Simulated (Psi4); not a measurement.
# U-r2SCAN/cc-pVDZ run of C4H2N (3-cyano propargyl radical)

Aim: the vertical ionisation energy of C4H2N (3-cyano propargyl radical) at U-r2SCAN/cc-pVDZ, from 2 runs. 

The results are computed with Psi4 1.11.

## 1. The molecule

The species is C4H2N (7 atoms), meant as a doublet with charge 0. As SMILES, `[CH2]C#CC#N`. The coordinates come from a PBE0-D4/def2-TZVP relaxation.

Bond lengths: C1–C2 1.347 Å, C2–C3 1.232 Å, C3–C4 1.352 Å, C4–N5 1.161 Å, C1–H6 1.083 Å, C1–H7 1.083 Å. Angles: C1–C2–C3 180.0°, C2–C3–C4 180.0°, C3–C4–N5 180.0°, C2–C1–H6 120.7°, C2–C1–H7 120.7°, H6–C1–H7 118.7°.

## 2. The energy at U-r2SCAN/cc-pVDZ

run.py reads:

```python
import psi4

psi4.set_memory(2200000000)
psi4.set_num_threads(1)
psi4.set_output_file('run.log', False)

molecule = psi4.geometry("""
0 2
C     -0.701580     1.011680     1.160530
C     -0.142800     0.206020     0.236250
C      0.367910    -0.530380    -0.608550
C      0.928280    -1.338610    -1.535550
N      1.409810    -2.033040    -2.332040
H     -1.626620     0.732290     1.650610
H     -0.235000     1.952040     1.428770
symmetry c1
""")

options = {'reference': 'uks', 'puream': True, 'e_convergence': 1e-09, 'd_convergence': 1e-08, 'scf_type': 'pk', 'dft_radial_points': 99, 'dft_spherical_points': 590, 'maxiter': 100}
psi4.set_options(options)

e, wfn = psi4.energy('r2scan/cc-pVDZ', return_wfn=True)
psi4.oeprop(wfn, 'MULLIKEN_CHARGES', 'DIPOLE', 'WIBERG_LOWDIN_INDICES')
print(f'r2scan/cc-pVDZ energy: {e:.10f} Eh')
for k, v in sorted(psi4.core.scalar_variables().items()):
    print(f'{k:45s} {v:18.10f}')
```

The run is started by

```bash
$ python run.py
```

run.log:

```text
[...]
  Running in c1 symmetry.
[...]
  Nuclear repulsion =  115.365742552102574
[...]
  Multiplicity = 2
[...]
  Nalpha       = 17
  Nbeta        = 16
[...]
    Number of basis functions: 80
[...]
   @UKS iter   1:  -207.92581323931984   -4.63318e-01   7.55712e-03 DIIS/ADIIS
[...]
   @UKS iter  17:  -208.14935732094477   -1.90425e-12   8.57838e-09 DIIS
[...]
   @S^2 Observed:                7.921876458E-01
[...]
    Orbital Energies [Eh]
    ---------------------
    Alpha Occupied:
       1A    -14.197452     2A    -10.113821     3A    -10.113023
       4A    -10.111404     5A    -10.108415     6A     -0.896382
       7A     -0.807639     8A     -0.736136     9A     -0.624781
      10A     -0.486411    11A     -0.455022    12A     -0.389069
      13A     -0.369376    14A     -0.348738    15A     -0.328248
      16A     -0.275464    17A     -0.231503
    Alpha Virtual:
      18A     -0.077968    19A     -0.037106    20A      0.069498
      21A      0.099488    22A      0.140590    23A      0.149435
      24A      0.171382    25A      0.220889    26A      0.291774
[...]
  @UKS Final Energy:  -208.14935732094477
   => Energetics <=
    Nuclear Repulsion Energy =            115.3657425521025743
    One-Electron Energy =                -507.2067254223696864
    Two-Electron Energy =                 212.7993772960982142
    DFT Exchange-Correlation Energy =     -29.1077517467758895
    Empirical Dispersion Energy =           0.0000000000000000
    VV10 Nonlocal Energy =                  0.0000000000000000
    Total Energy =                       -208.1493573209447732
  UHF NO Occupations:
  HONO-2 :   15  A 1.9972481
  HONO-1 :   16  A 1.9860961
[...]
 Multipole Moments:
 ------------------------------------------------------------------------------------
     Multipole            Electronic (a.u.)      Nuclear  (a.u.)        Total (a.u.)
 ------------------------------------------------------------------------------------
 L = 1.  Multiply by 2.5417464519 to convert [e a0] to [Debye]
 Dipole X            :          1.7108082           -2.4302708           -0.7194627
 Dipole Y            :         -2.4668188            3.5042977            1.0374789
 Dipole Z            :         -2.8299189            4.0200021            1.1900832
 Magnitude           :                                                    1.7350178
[...]
  Mulliken Charges: (a.u.)
   Center  Symbol    Alpha    Beta     Spin     Total
       1     C     3.39400  2.66722  0.72678 -0.06122
       2     C     2.81585  3.11569 -0.29984  0.06845
       3     C     3.12703  2.59183  0.53519  0.28114
       4     C     3.10976  3.27679 -0.16703 -0.38656
       5     N     3.68514  3.40701  0.27813 -0.09214
       6     H     0.43411  0.47073 -0.03662  0.09517
       7     H     0.43411  0.47073 -0.03662  0.09516
   Total alpha = 17.00000, Total beta = 16.00000, Total charge = -0.00000
  Wiberg Bond Indices using Orthogonal Lowdin Orbitals:
[...]
```

The script printed:

```text
r2scan/cc-pVDZ energy: -208.1493573209 Eh
CURRENT ENERGY                                   -208.1493573209
CURRENT REFERENCE ENERGY                         -208.1493573209
DD SOLVATION ENERGY                                 0.0000000000
DFT FUNCTIONAL TOTAL ENERGY                      -208.1493573209
DFT TOTAL ENERGY                                 -208.1493573209
DFT VV10 ENERGY                                     0.0000000000
DFT XC ENERGY                                     -29.1077517468
GRID ELECTRONS ALPHA                               17.0000000070
GRID ELECTRONS BETA                                16.0000000020
GRID ELECTRONS TOTAL                               33.0000000090
NUCLEAR REPULSION ENERGY                          115.3657425521
ONE-ELECTRON ENERGY                              -507.2067254224
PCM POLARIZATION ENERGY                             0.0000000000
PE ENERGY                                           0.0000000000
SCF ITERATION ENERGY                             -208.1493573209
SCF ITERATIONS                                     17.0000000000
SCF TOTAL ENERGY                                 -208.1493573209
TWO-ELECTRON ENERGY                               212.7993772961
XC GRID RADIAL POINTS                              99.0000000000
XC GRID SPHERICAL POINTS                          590.0000000000
XC GRID TOTAL POINTS                           385637.0000000000
```

It took 1.7 min on 1 thread of Intel Xeon Platinum 8259CL at 2.50GHz (Skylake/Cascade Lake), shared host; peak memory 1.3 GiB.

## 3. The singlet cation at the same level

job.json reads:

```json
{
  "schema_name": "qcschema_input",
  "schema_version": 1,
  "molecule": {
    "schema_name": "qcschema_molecule",
    "schema_version": 2,
    "symbols": ["C", "C", "C", "C", "N", "H", "H"],
    "geometry": [-1.32579405, 1.91179813, 2.19308386, -0.26985289, 0.38932138, 0.4464478, 0.69524914, -1.00227294, -1.14999283, 1.75419497, -2.52960629, -2.90176895, 2.66415479, -3.8418888, -4.40691691, -3.07386631, 1.38382754, 3.11920084, -0.44408564, 3.68882098, 2.699984],
    "molecular_charge": 1,
    "molecular_multiplicity": 1,
    "fix_symmetry": "c1"
  },
  "driver": "energy",
  "model": {
    "method": "r2scan",
    "basis": "cc-pVDZ"
  },
  "keywords": {
    "puream": true,
    "e_convergence": 1e-09,
    "d_convergence": 1e-08,
    "scf_type": "pk",
    "dft_radial_points": 99,
    "dft_spherical_points": 590,
    "scf_properties": ["LOWDIN_CHARGES", "QUADRUPOLE", "DIPOLE"]
  }
}
```

The run is started by

```bash
$ psi4 --qcschema job.json -n 1 --memory 2200MB
```

stdout:

```text
[...]
  Running in c1 symmetry.
[...]
  Nuclear repulsion =  115.365742594997570
[...]
  Multiplicity = 1
[...]
  Nalpha       = 16
  Nbeta        = 16
[...]
    Number of basis functions: 80
[...]
   @RKS iter   1:  -207.68603485945405   -2.23540e-01   5.63834e-03 ADIIS/DIIS
[...]
   @RKS iter  13:  -207.80828376770978   -5.42855e-12   2.93325e-09 DIIS
[...]
    Orbital Energies [Eh]
    ---------------------
    Doubly Occupied:
       1A    -14.449553     2A    -10.399968     3A    -10.396701
       4A    -10.364326     5A    -10.347533     6A     -1.132082
       7A     -1.061821     8A     -0.982153     9A     -0.877827
      10A     -0.737696    11A     -0.700167    12A     -0.622639
      13A     -0.603207    14A     -0.567482    15A     -0.558182
      16A     -0.513810
[...]
  @RKS Final Energy:  -207.80828376770978
   => Energetics <=
    Nuclear Repulsion Energy =            115.3657425949975703
    One-Electron Energy =                -498.9494552660808040
    Two-Electron Energy =                 204.5081690411215050
    DFT Exchange-Correlation Energy =     -28.7327401377480705
    Empirical Dispersion Energy =           0.0000000000000000
    VV10 Nonlocal Energy =                  0.0000000000000000
    Total Energy =                       -207.8082837677097814
[...]
 Multipole Moments:
 ------------------------------------------------------------------------------------
     Multipole            Electronic (a.u.)      Nuclear  (a.u.)        Total (a.u.)
 ------------------------------------------------------------------------------------
 L = 1.  Multiply by 2.5417464519 to convert [e a0] to [Debye]
 Dipole X            :          1.2750200           -2.4302708           -1.1552508
 Dipole Y            :         -1.8384342            3.5042977            1.6658635
 Dipole Z            :         -2.1090821            4.0200021            1.9109200
 Magnitude           :                                                    2.7859147
 L = 2.  Multiply by 1.3450342976 to convert [e a0^2] to [Debye ang]
 Quadrupole XX       :        -94.6931207           79.4246773          -15.2684433
 Quadrupole XY       :        102.5058304         -106.5166085           -4.0107782
[...]
```

The result, in JSON:

```text
{
 "driver": "energy",
 "model": {
  "method": "r2scan",
  "basis": "cc-pVDZ"
 },
 "success": true,
 "return_result": -207.80828376770978,
 "properties": {
  "calcinfo_nbasis": 80,
  "calcinfo_nmo": 80,
  "calcinfo_nalpha": 16,
  "calcinfo_nbeta": 16,
  "calcinfo_natom": 7,
  "nuclear_repulsion_energy": 115.36574259499757,
  "return_energy": -207.80828376770978,
  "scf_one_electron_energy": -498.9494552660808,
  "scf_two_electron_energy": 204.5081690411215,
  "scf_xc_energy": -28.73274013774807,
  "scf_dipole_moment": [-1.155250796590083, 1.6658634865606328, 1.9109199766845864],
  "scf_total_energy": -207.80828376770978,
  "scf_iterations": 13
 }
}
```

Wall time 53 s (1 thread of Intel Xeon Platinum 8259CL at 2.50GHz (Skylake/Cascade Lake), shared host); peak memory 1.3 GiB.

## 4. Results

Level: U-r2SCAN/cc-pVDZ.

```
                                          quantity          value
                       doublet C4H2N: total energy  -208.14936 Eh
                      doublet C4H2N: dipole moment         4.41 D
 doublet C4H2N: HOMO energy (highest over α and β)       -6.30 eV
  doublet C4H2N: LUMO energy (lowest over α and β)       -4.16 eV
                               doublet C4H2N: ⟨S²⟩          0.792
                      singlet cation: total energy  -207.80828 Eh
                       singlet cation: HOMO energy      -13.98 eV
                       singlet cation: LUMO energy      -12.09 eV
                     singlet cation: HOMO–LUMO gap        1.89 eV
vertical ionisation energy (to the singlet cation)       9.281 eV
```

In words: The vertical ionisation energy comes to 9.28 eV (214 kcal/mol). Only the singlet of the ionised species was computed; a triplet could lie lower.
